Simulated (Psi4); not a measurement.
**C4H2N2 (fumaronitrile) at B3LYP/6-31G(d) (Cartesian functions)**

Aim: the energy change on altering one bond length of C4H2N2 (fumaronitrile) at B3LYP/6-31G* (Cartesian functions), from 2 runs. 

Program for the calculation: Psi4 1.11.

1 further run of the same task is left out (set aside as unsound or not needed).

## (1) Starting point

The species is C4H2N2 (8 atoms), meant as a singlet with charge 0. SMILES: `N#C/C=C/C#N`. The coordinates come from a PBE0-D4/def2-TZVP relaxation.

Bond lengths: N1–C2 1.152 Å, C2–C3 1.418 Å, C3–C4 1.337 Å, C4–C5 1.418 Å, C5–N6 1.152 Å, C3–H7 1.085 Å, C4–H8 1.085 Å. Angles: N1–C2–C3 178.8°, C2–C3–C4 122.0°, C3–C4–C5 121.9°, C4–C5–N6 178.8°, C2–C3–H7 116.9°, C4–C3–H7 121.2°, C3–C4–H8 121.2°, C5–C4–H8 116.9°.

## (2) Energy and gradient at B3LYP/6-31G(d) (Cartesian functions)

input.inp

```
memory 2200 mb

molecule geom {
  0 1
  N      1.244320    -2.464580     1.128590
  C      0.953880    -1.434180     0.703710
  C      0.623540    -0.156980     0.183070
  C     -0.623580     0.156950    -0.183090
  C     -0.953900     1.434180    -0.703690
  N     -1.244220     2.464600    -1.128590
  H      1.432450     0.559890     0.094000
  H     -1.432500    -0.559890    -0.093990
  units angstrom
  symmetry c1
}

set globals {
  reference            rks
  puream               false
  e_convergence        1e-09
  d_convergence        1e-08
  scf_type             pk
  dft_radial_points    99
  dft_spherical_points 590
}

E, wfn = gradient("b3lyp/6-31G*", return_wfn=True)
oeprop(wfn, "WIBERG_LOWDIN_INDICES", "LOWDIN_CHARGES", "DIPOLE", title="B3LYP")
```

Launch:

```
psi4 -n 1 input.inp input.out
```

input.out:

```text
[...]
  Running in c1 symmetry.
[...]
  Nuclear repulsion =  163.069810007038711
[...]
  Multiplicity = 1
[...]
  Nalpha       = 20
  Nbeta        = 20
[...]
    Number of basis functions: 94
[...]
   @RKS iter   1:  -262.79310147293592   -5.75391e-01   8.05402e-03 ADIIS/DIIS
[...]
   @RKS iter  11:  -263.06892480548339   -1.17097e-11   8.43476e-09 DIIS
[...]
    Orbital Energies [Eh]
    ---------------------
    Doubly Occupied:
       1A    -14.367220     2A    -14.367219     3A    -10.283906
       4A    -10.283056     5A    -10.258056     6A    -10.258049
       7A     -0.943600     8A     -0.937860     9A     -0.865892
      10A     -0.729783    11A     -0.586691    12A     -0.563278
      13A     -0.478160    14A     -0.426630    15A     -0.391658
      16A     -0.386276    17A     -0.385425    18A     -0.367636
      19A     -0.361439    20A     -0.308582
[...]
  @RKS Final Energy:  -263.06892480548339
   => Energetics <=
    Nuclear Repulsion Energy =            163.0698100070387113
    One-Electron Energy =                -676.1667047958903822
    Two-Electron Energy =                 279.2317903596516544
    DFT Exchange-Correlation Energy =     -29.2038203762834492
    Empirical Dispersion Energy =           0.0000000000000000
    VV10 Nonlocal Energy =                  0.0000000000000000
    Total Energy =                       -263.0689248054833911
[...]
  -Total Gradient:
     Atom            X                  Y                   Z
    ------   -----------------  -----------------  -----------------
       1       -0.007221900464     0.025759820354    -0.010615687204
       2        0.004848842879    -0.019653889544     0.007966783688
       3       -0.008071335413    -0.000384374817    -0.001514886998
       4        0.008070957100     0.000373551834     0.001511685122
       5       -0.004855792374     0.019670632144    -0.007967367187
       6        0.007225229458    -0.025771160040     0.010618260520
       7       -0.001147819199    -0.001115601342     0.000162093451
       8        0.001151820598     0.001121022166    -0.000160880200
[...]
 Multipole Moments:
 ------------------------------------------------------------------------------------
     Multipole            Electronic (a.u.)      Nuclear  (a.u.)        Total (a.u.)
 ------------------------------------------------------------------------------------
 L = 1.  Multiply by 2.5417464519 to convert [e a0] to [Debye]
 Dipole X            :         -0.0000131           -0.0000623           -0.0000754
 Dipole Y            :         -0.0000192            0.0000019           -0.0000173
 Dipole Z            :          0.0000045            0.0000091            0.0000137
 Magnitude           :                                                    0.0000785
[...]
```

Wall time 13 s (1 thread of Intel Xeon 6975P-C (Granite Rapids), shared host); peak memory 1.3 GiB.

## (3) The distorted shape

c4h2n2.xyz

```xyz
8
C4H2N2
N      1.287857    -2.619104     1.192309
C      0.997417    -1.588704     0.767429
C      0.667077    -0.311504     0.246789
C     -0.580043     0.002426    -0.119371
C     -0.910363     1.279656    -0.639971
N     -1.244220     2.464600    -1.128590
H      1.475987     0.405366     0.157719
H     -1.388963    -0.714414    -0.030271
```

c4h2n2_ase.py

```python
import numpy as np
from ase.calculators.psi4 import Psi4
from ase.io import read

a = read('c4h2n2.xyz')
calc = Psi4(atoms=a, method='b3lyp', basis='6-31G*', memory='2200MB', num_threads=1, charge=0, multiplicity=1, label='c4h2n2')
calc.psi4.set_options({'puream': False, 'e_convergence': 1e-09, 'd_convergence': 1e-08, 'scf_type': 'pk', 'dft_radial_points': 99, 'dft_spherical_points': 590})
a.calc = calc

forces = a.get_forces()
print(f'energy: {a.get_potential_energy():.6f} eV')
print('forces / eV A^-1')
print(np.round(forces, 5))
```

Launch:

```
python c4h2n2_ase.py
```

c4h2n2.dat:

```text
[...]
  Running in c1 symmetry.
[...]
  Nuclear repulsion =  159.347393143963586
[...]
  Multiplicity = 1
[...]
  Nalpha       = 20
  Nbeta        = 20
[...]
    Number of basis functions: 94
[...]
   @RKS iter   1:  -262.78068410814251   -7.88270e-01   7.60626e-03 ADIIS/DIIS
[...]
   @RKS iter  13:  -263.02826428948561   -6.19593e-12   3.78847e-09 DIIS
[...]
    Orbital Energies [Eh]
    ---------------------
    Doubly Occupied:
       1A    -14.405087     2A    -14.369311     3A    -10.293386
       4A    -10.286679     5A    -10.285831     6A    -10.259965
       7A     -0.943102     8A     -0.893728     9A     -0.853059
      10A     -0.732777    11A     -0.589757    12A     -0.569034
      13A     -0.481324    14A     -0.423263    15A     -0.400299
      16A     -0.389364    17A     -0.370483    18A     -0.366499
      19A     -0.331035    20A     -0.298019
[...]
  @RKS Final Energy:  -263.02826428948561
   => Energetics <=
    Nuclear Repulsion Energy =            159.3473931439635862
    One-Electron Energy =                -668.7430805135309129
    Two-Electron Energy =                 275.4464601802727088
    DFT Exchange-Correlation Energy =     -29.0790371001910266
    Empirical Dispersion Energy =           0.0000000000000000
    VV10 Nonlocal Energy =                  0.0000000000000000
    Total Energy =                       -263.0282642894856622
[...]
 Multipole Moments:
 ------------------------------------------------------------------------------------
     Multipole            Electronic (a.u.)      Nuclear  (a.u.)        Total (a.u.)
 ------------------------------------------------------------------------------------
 L = 1.  Multiply by 2.5417464519 to convert [e a0] to [Debye]
 Dipole X            :          0.0127331            0.0146693            0.0274025
 Dipole Y            :          0.0038702           -0.0522843           -0.0484141
 Dipole Z            :          0.0012262            0.0215697            0.0227959
 Magnitude           :                                                    0.0601205
[...]
  -Total Gradient:
     Atom            X                  Y                   Z
    ------   -----------------  -----------------  -----------------
       1       -0.007422687060     0.026469371695    -0.010908410103
       2        0.005408417565    -0.021222860745     0.008637667505
       3       -0.013024381367     0.001431219929    -0.003170886402
       4        0.013462519341    -0.007778614259     0.005505725260
       5        0.057532344663    -0.201284751764     0.083171673220
       6       -0.056872270310     0.202092638129    -0.083321245629
       7       -0.001027184103    -0.001114566749     0.000186377249
       8        0.001944137676     0.001408130562    -0.000100919052
[...]
```

The script printed:

```text
energy: -7157.363635 eV
forces / eV A^-1
[[ 3.816900e-01 -1.361110e+00  5.609300e-01]
 [-2.781100e-01  1.091320e+00 -4.441700e-01]
 [ 6.697400e-01 -7.360000e-02  1.630500e-01]
 [-6.922700e-01  3.999900e-01 -2.831200e-01]
 [-2.958430e+00  1.035048e+01 -4.276860e+00]
 [ 2.924490e+00 -1.039202e+01  4.284550e+00]
 [ 5.282000e-02  5.731000e-02 -9.580000e-03]
 [-9.997000e-02 -7.241000e-02  5.190000e-03]]
```

Run time: 14 s. Hardware: 1 thread of Intel Xeon 6975P-C (Granite Rapids), shared host; peak memory 1.3 GiB.

## (4) What came out

At B3LYP/6-31G* (Cartesian functions):

| quantity | value |
| --- | --- |
| first shape: total energy | -263.06892 Eh |
| first shape: dipole moment | 0.00 D |
| first shape: HOMO energy | -8.40 eV |
| first shape: LUMO energy | -3.00 eV |
| first shape: HOMO–LUMO gap | 5.40 eV |
| first shape: largest force on an atom | 1.481 eV/Å |
| distorted shape: total energy | -263.02826 Eh |
| distorted shape: dipole moment | 0.15 D |
| distorted shape: HOMO energy | -8.11 eV |
| distorted shape: LUMO energy | -3.35 eV |
| distorted shape: HOMO–LUMO gap | 4.76 eV |
| distorted shape: largest force on an atom | 11.615 eV/Å |
| energy change with the C5–N6 bond stretched from 1.152 to 1.325 Å | 1.106 eV |

With the C5–N6 bond stretched from 1.152 to 1.325 Å the energy rises by 1.11 eV (107 kJ/mol). The first shape isn't relaxed at this level, so the change isn't measured from a minimum. The largest force (first shape) is 1.48 eV/Å: the shape isn't a stationary point for this species at this level.
